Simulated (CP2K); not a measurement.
**N2 (nitrogen): PBE0/TZV2P-MOLOPT-PBE0-GTH (core potential)**

What is the energy change on altering one bond length of N2 (nitrogen) at PBE0/TZV2P-MOLOPT-PBE0-GTH (core potential)? 

The results are computed with CP2K 2026.2.

1 further run of the same task is left out (set aside as unsound or not needed).

### Step 1. The structure to begin with

N2: 2 atoms, total charge 0, spin state singlet. As SMILES, `N#N`. Geometry: relaxed at PBE0-D4/def2-TZVP.

Bond lengths: N1–N2 1.090 Å.

### Step 2. A single-point energy at PBE0/TZV2P-MOLOPT-PBE0-GTH (core potential)

The input, mol.inp:

```
&FORCE_EVAL
  METHOD QUICKSTEP
  &DFT
    BASIS_SET_FILE_NAME BASIS_MOLOPT_UZH
    BASIS_SET_FILE_NAME BASIS_ADMM_UZH
    POTENTIAL_FILE_NAME POTENTIAL_UZH
    &QS
      METHOD GPW
      EPS_DEFAULT 1.0E-10
    &END
    &MGRID
      CUTOFF 400
      REL_CUTOFF 50
      NGRIDS 4
    &END
    &POISSON
      PERIODIC NONE
      POISSON_SOLVER MULTIPOLE
    &END
    &SCF
      SCF_GUESS ATOMIC
      EPS_SCF 1.0E-06
      MAX_SCF 80
      ADDED_MOS 3
      &DIAGONALIZATION
        ALGORITHM STANDARD
      &END
      &MIXING
        METHOD DIRECT_P_MIXING
        ALPHA 0.4
      &END
    &END
    &XC
      &XC_FUNCTIONAL
        &PBE
          SCALE_X 0.75
          SCALE_C 1.0
        &END
      &END
      &HF
        FRACTION 0.25
        &SCREENING
          EPS_SCHWARZ 1.0E-09
        &END
        &MEMORY
          MAX_MEMORY 1050
        &END
      &END
    &END
    &AUXILIARY_DENSITY_MATRIX_METHOD
      ADMM_TYPE ADMMS
      EXCH_CORRECTION_FUNC PBEX
    &END
    &PRINT
      &MOMENTS
        PERIODIC F
        REFERENCE COM
        MAX_MOMENT 1
      &END
      &MO ON
        ENERGIES T
        OCCUPATION_NUMBERS T
        NDIGITS 6
        &EACH
          QS_SCF 0
        &END
        ADD_LAST NUMERIC
      &END
      &HIRSHFELD OFF
      &END
    &END
  &END
  &SUBSYS
    &CELL
      ABC 7.9 7.3 7.5
      PERIODIC NONE
    &END
    &COORD
      N      0.465500    -0.150300     0.239800
      N     -0.465500     0.150300    -0.239800
    &END
    &TOPOLOGY
      &CENTER_COORDINATES
      &END
    &END
    &KIND N
      BASIS_SET ORB TZV2P-MOLOPT-PBE0-GTH-q5
      BASIS_SET AUX_FIT admm-tzp-q5
      POTENTIAL GTH-PBE0-q5
    &END
  &END
&END

&GLOBAL
  PROJECT mol
  RUN_TYPE ENERGY
  PRINT_LEVEL MEDIUM
&END
```

Run with:

```console
OMP_NUM_THREADS=1 cp2k.psmp mol.inp > mol.out
```

Log:

```text
CP2K| version string:                                       CP2K version 2026.2
[...]
 GLOBAL| Method name                                                        CP2K
[...]
 GLOBAL| Run type                                                         ENERGY
[...]
 DFT| Spin restricted Kohn-Sham (RKS) calculation                            RKS
 DFT| Multiplicity                                                             1
[...]
 DFT| Charge                                                                   0
[...]
 FUNCTIONAL| PBE:
 QS| Method:                                                                 GPW
[...]
 QS| Density cutoff [a.u.]:                                                200.0
[...]
 QS| Relative density cutoff [a.u.]:                                        25.0
[...]
                             - Atoms:                                          2
[...]
                             - Spherical basis functions:                     58
[...]
 Number of electrons:                                                         10
[...]
     1 P_Mix/Diag. 0.40E+00    0.8     1.11488298       -18.8285484304 -1.88E+01
[...]
    15 DIIS/Diag.  0.94E-06    0.7     0.00000061       -19.8755297128 -1.89E-12
  *** SCF run converged in    15 steps ***
[...]
  Overlap energy of the core charge distribution:               0.00000360285104
  Self energy of the core charge distribution:                -49.65559231613203
  Core Hamiltonian energy:                                     14.19695600141358
  Hartree energy:                                              20.46233050831873
  Exchange-correlation energy:                                 -3.75497426934290
  Hartree-Fock Exchange energy:                                -1.12425323987958
  Total energy:                                               -19.87552971277115
[...]
                     Mulliken Population Analysis
 #  Atom  Element  Kind  Atomic population                           Net charge
       1     N        1          5.000000                             -0.000000
       2     N        1          5.000000                              0.000000
 # Total charge                             10.000000                  0.000000
[...]
  Dipole moment [Debye]
    X= -0.1304734E-05 Y=  0.3034363E-06 Z= -0.4246448E-06  Total=      0.0000014
 ENERGY| Total FORCE_EVAL ( QS ) energy [hartree]            -19.875529712771154
[...]
```

It took 13 s on 1 thread of Intel Xeon 6975P-C (Granite Rapids), shared host; peak memory 0.54 GiB.

### Step 3. The distorted shape

The input, qs.inp:

```
&GLOBAL
   PROJECT_NAME qs
   RUN_TYPE ENERGY
   PRINT_LEVEL MEDIUM
&END

&FORCE_EVAL
   METHOD QUICKSTEP
   &DFT
      BASIS_SET_FILE_NAME BASIS_MOLOPT_UZH
      BASIS_SET_FILE_NAME BASIS_ADMM_UZH
      POTENTIAL_FILE_NAME POTENTIAL_UZH
      CHARGE 0
      MULTIPLICITY 1
      # Quickstep
      &QS
         METHOD GPW
         EPS_DEFAULT 1.0E-10
      &END
      &MGRID
         CUTOFF 400
         REL_CUTOFF 50
         NGRIDS 4
      &END
      &POISSON
         PERIODIC NONE
         POISSON_SOLVER MULTIPOLE
      &END
      &SCF
         SCF_GUESS ATOMIC
         EPS_SCF 1.0E-06
         MAX_SCF 40
         &OT ON
            MINIMIZER DIIS
            PRECONDITIONER FULL_ALL
         &END
         &OUTER_SCF
            EPS_SCF 1.0E-06
            MAX_SCF 10
         &END
      &END
      &XC
         &XC_FUNCTIONAL
            &PBE
               SCALE_X 0.75
               SCALE_C 1.0
            &END
         &END
         # exact exchange
         &HF
            FRACTION 0.25
            &SCREENING
               EPS_SCHWARZ 1.0E-09
               SCREEN_ON_INITIAL_P F
            &END
            &INTERACTION_POTENTIAL
               POTENTIAL_TYPE COULOMB
            &END
            &MEMORY
               MAX_MEMORY 1050
            &END
         &END
      &END
      &AUXILIARY_DENSITY_MATRIX_METHOD
         ADMM_TYPE ADMMS
         EXCH_CORRECTION_FUNC PBEX
      &END
      # extra output
      &PRINT
         &MOMENTS
            PERIODIC F
            REFERENCE COM
            MAX_MOMENT 1
         &END
         &MO_CUBES
            NLUMO 5
            NHOMO -1
            WRITE_CUBE F
         &END
         &HIRSHFELD OFF
         &END
      &END
   &END
   # atoms, cell and kinds
   &SUBSYS
      # vacuum box
      &CELL
         ABC [angstrom] 8.7 7.5 7.9
         PERIODIC NONE
      &END
      &COORD
         N      5.187898     3.479460     4.381639
         N      3.512102     4.020540     3.518361
      &END
      &KIND N
         BASIS_SET ORB TZV2P-MOLOPT-PBE0-GTH-q5
         BASIS_SET AUX_FIT admm-tzp-q5
         POTENTIAL GTH-PBE0-q5
      &END
   &END
&END
```

Run with:

```console
OMP_NUM_THREADS=1 cp2k.psmp qs.inp > qs.out
```

Log:

```text
CP2K| version string:                                       CP2K version 2026.2
[...]
 GLOBAL| Method name                                                        CP2K
[...]
 GLOBAL| Run type                                                         ENERGY
[...]
 DFT| Spin restricted Kohn-Sham (RKS) calculation                            RKS
 DFT| Multiplicity                                                             1
[...]
 DFT| Charge                                                                   0
[...]
 FUNCTIONAL| PBE:
 QS| Method:                                                                 GPW
[...]
 QS| Density cutoff [a.u.]:                                                200.0
[...]
 QS| Relative density cutoff [a.u.]:                                        25.0
[...]
                             - Atoms:                                          2
[...]
                             - Spherical basis functions:                     58
[...]
 Number of electrons:                                                         10
[...]
     1 OT DIIS     0.15E+00    1.0     0.16488764       -18.7114570532 -1.87E+01
[...]
    10 OT DIIS     0.15E+00    0.9     0.00000097       -19.4344555289 -5.62E-10
  *** SCF run converged in    10 steps ***
[...]
  Overlap energy of the core charge distribution:               0.00000000000000
  Self energy of the core charge distribution:                -49.65559231613203
  Core Hamiltonian energy:                                     12.83423739571988
  Hartree energy:                                              21.72455548544064
  Exchange-correlation energy:                                 -3.38967841661381
  Hartree-Fock Exchange energy:                                -0.94797767729187
  Total energy:                                               -19.43445552887719
[...]
                     Mulliken Population Analysis
 #  Atom  Element  Kind  Atomic population                           Net charge
       1     N        1          5.000010                             -0.000010
       2     N        1          4.999990                              0.000010
 # Total charge                             10.000000                  0.000000
[...]
  Dipole moment [Debye]
    X= -0.7963829E-04 Y=  0.2579111E-04 Z= -0.4107342E-04  Total=      0.0000932
[...]
 WARNING : did not converge in ot_eigensolver
 number of iterations          299  exceeded maximum
 current gradient / target gradient   1.1831398232622523E-005  /    1.0000000000000001E-005
[...]
 HOMO - LUMO gap [eV] :    3.347157
 ENERGY| Total FORCE_EVAL ( QS ) energy [hartree]            -19.434455528877191
[...]
```

Wall time 47 s (1 thread of Intel Xeon 6975P-C (Granite Rapids), shared host); peak memory 0.6 GiB.

### Step 4. Results

At PBE0/TZV2P-MOLOPT-PBE0-GTH (core potential):

```
                                                         quantity         value
                                        first shape: total energy  -19.87553 Eh
                                       first shape: dipole moment        0.00 D
                                         first shape: HOMO energy     -12.11 eV
                                         first shape: LUMO energy      -0.46 eV
                                       first shape: HOMO–LUMO gap      11.64 eV
                                    distorted shape: total energy  -19.43446 Eh
                                   distorted shape: dipole moment        0.00 D
                                     distorted shape: HOMO energy      -9.18 eV
                                     distorted shape: LUMO energy      -5.84 eV
                                   distorted shape: HOMO–LUMO gap       3.35 eV
energy change with the N1–N2 bond stretched from 1.090 to 1.961 Å     12.002 eV
```

**Reading.** With the N1–N2 bond stretched from 1.090 to 1.961 Å the energy rises by 12.00 eV (277 kcal/mol). A restricted reference can't describe the breaking bond well at this length.
